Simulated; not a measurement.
Stretching the N1–H2 bond in NH (multiplicity 3 held). Energies count from the point at 1.042 Å.


```
level                                  energy at R = 4.168 Å (kcal/mol)  minus FCI/cc-pVDZ  cost
-------------------------------------  --------------------------------  -----------------  ----
RO-HF/cc-pVDZ                                                    216.95             145.45     -
U-HF/cc-pVDZ                                                      47.72             -23.78     -
RO-MP2/cc-pVDZ                                                    94.77              23.27     -
U-MP2/cc-pVDZ                                                     68.49              -3.01     -
RO-SCS-MP2/cc-pVDZ                                                71.45              -0.05     -
U-SCS-MP2/cc-pVDZ                                                 70.74              -0.76     -
U-CCSD/cc-pVDZ                                                    70.75              -0.75     -
U-CCSD(T)/cc-pVDZ                                                 71.32              -0.19    ×1
CASSCF(6,5)/cc-pVDZ                                               61.46             -10.04     -
SC-NEVPT2 on CASSCF(6,5)/cc-pVDZ                                  70.49              -1.02     -
FIC-NEVPT4(SD) on CASSCF(6,5)/cc-pVDZ                             70.84              -0.67     -
FIC-MRCISD on CASSCF(6,5)/cc-pVDZ                                 70.54              -0.96     -
FIC-MRCISD+Q on CASSCF(6,5)/cc-pVDZ                               71.02              -0.49     -
FCI/cc-pVDZ                                                       71.50               0.00    ×2
```

 Full CI is exact for the correlated electrons in its own basis alone.

The rows run from 47.72 (U-HF/cc-pVDZ) to 216.95 kcal/mol (RO-HF/cc-pVDZ). In cc-pVDZ the value moves U-HF 47.72, U-MP2 68.49, U-CCSD 70.75, U-CCSD(T) 71.32, a shift of 23.59 from U-HF to U-CCSD(T).

R- and RO- levels are restricted; in cc, def2 and unpolarised 6-31G sets they are followed outwards from rest. Unrestricted levels (U-) break spin symmetry where that is lower. Active spaces are followed from rest. Full CI gives the lowest state of the spin. Levels need not reach the same state.

Correlated levels freeze the cores.

Doubts at one or more of the structures used: a restricted determinant that unrestricted orbitals would lower (RO-HF/cc-pVDZ, RO-MP2/cc-pVDZ, RO-SCS-MP2/cc-pVDZ); a spin-contaminated determinant (U-HF/cc-pVDZ, U-MP2/cc-pVDZ, U-SCS-MP2/cc-pVDZ, U-CCSD/cc-pVDZ, U-CCSD(T)/cc-pVDZ).

Programs: an electronic-structure code.

Costs are rough ratios of core time to U-CCSD(T)/cc-pVDZ (about 1.5 s over the structures, on one shared machine); a dash marks a level with no comparable run of its own.
